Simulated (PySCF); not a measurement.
# Checking a proposed structure

A compound C₄H₇N gives the data below (simulated from a calculation) and was assigned the structure `CC1=N[C@H]1C`.

13C{1H} NMR (computed): δ 173.4 (CH), 138.3 (CH), 137.4 (CH2), 40.4 (CH3).

1H NMR (400 MHz, computed): δ 8.04 (dqd, J = 11.0, 3.0, 1.1 Hz, 1H), 6.97 (dt, J = 18.4, 11.2 Hz, 1H), 5.90 (ddd, J = 11.5, 1.9, 1.1 Hz, 1H), 5.74 (dd, J = 18.4, 1.9 Hz, 1H), 3.38 (d, J = 3.0 Hz, 3H).

- σ from GIAO-B3LYP/pcSseg-2
- J: B3LYP/pcJ-1 (spin–dipole term only in couplings to heteroatoms)
- PBE0-D3(BJ)/def2-SVP structure
- program: PySCF 2.14.0 with density-fitted response routines
- non-relativistic Hamiltonian, fast rotation and ring inversion assumed for equivalent nuclei, gas phase, one computed conformer

Scale: 1H, 13C against TMS (reference shieldings calculated alike).

Question: Compare with the shifts computed for the proposed structure, pairing carbons in order of shift.

Answer: Atoms are numbered as in `[CH3:1][C:2]1=[N:3][C@H:4]1[CH3:5]` (H(Xn): hydrogen on atom n).

```
atom  computed for proposal  given list  difference
  C2                  188.2       173.4       +14.8
  C4                   32.8       138.3      -105.5
  C5                   22.6       137.4      -114.8
  C1                   15.7        40.4       -24.7
```

The rms difference is 79.3 ppm and the largest -114.8 ppm at C5 (methyl carbon). The carbon types in order of shift don't match either: C, CH, CH3, CH3 for the proposal against CH, CH, CH2, CH3 in the data. The proposal doesn't fit.

Question: Which isomer fits?

Answer: `C=C/C=N\C`.

Carbon types of the structure: 2 × CH, 1 × CH2, 1 × CH3, which accounts for all hydrogens. δC 173.4: C=N carbon. δC 138.3: alkene CH; the olefinic region. δC 137.4: terminal =CH2 carbon; as expected for a trigonal carbon in a double bond. δC 40.4: methyl carbon bonded to N; pulled downfield by the heteroatom. The protons at 5.74 and 6.97 share a coupling of 18.4 Hz (vicinal, trans across C=C). The protons at 5.90 and 6.97 share a coupling of 11.5 Hz (vicinal, cis across C=C). The protons at 6.97 and 8.04 share a coupling of 11.0 Hz (vicinal).

The shifts were computed for this structure.

Multiplet labels drop couplings under 1 Hz and merge nearly equal ones. Unscaled 3J(H,H) at this level run about 10 % above measured values. Shifts are as computed. Against solution values, carbons near 30 ppm lie about +3 ppm off and those near 130 ppm about +8 ppm. Of 1211 compounds with measured shifts, 218 miss one by over three times the rms of a fit or turn the order of signals round; such compounds aren't used in these exercises.

Wall time of the runs with 12 atoms in the input: B3LYP/pcJ-1 indirect spin-spin coupling, 21 s; B3LYP/pcSseg-2 NMR shielding (2 runs), 26 to 31 s each. They ran on one thread (processor not recorded). This isn't a like-for-like benchmark.
